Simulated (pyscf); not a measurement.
Elementary routes open to HB=NH + methane (CH₄) in the gas phase (singlet surface):
A. H₃C–BH–NH₂ (C–H broken; B–C, H–N formed)
B. H₃C–B=NH + hydrogen (H₂) (B–H, C–H broken; B–C, H–H formed)

Single points on ωB97X-D3(BJ)/def2-SVP structures (PySCF, gas phase).

Task: Rank the routes by free-energy barrier at 600 K, lowest first, for ωB97M-D3(BJ)/def2-TZVP energies (ideal gas, 1 atm, RRHO with modes under 100 cm⁻¹ raised to 100, one conformer, R ln 2 for chiral ones without a mode under 150 cm⁻¹).

Result: A (62.9 kcal/mol), B (82.5 kcal/mol)

Route A is the fastest of these, ahead of the next by 19.6 kcal/mol. The most stable products are those of A (ΔG = -13.1 kcal/mol), so kinetics and thermodynamics agree. At 1200 K A is still the fastest. Only these routes are compared; each barrier is that of the saddle found, and lower ones may exist. A further route, to H₂B–NH–CH₃, is left out of the ranking; the closed-shell reference at its saddle is unstable towards spin polarisation.
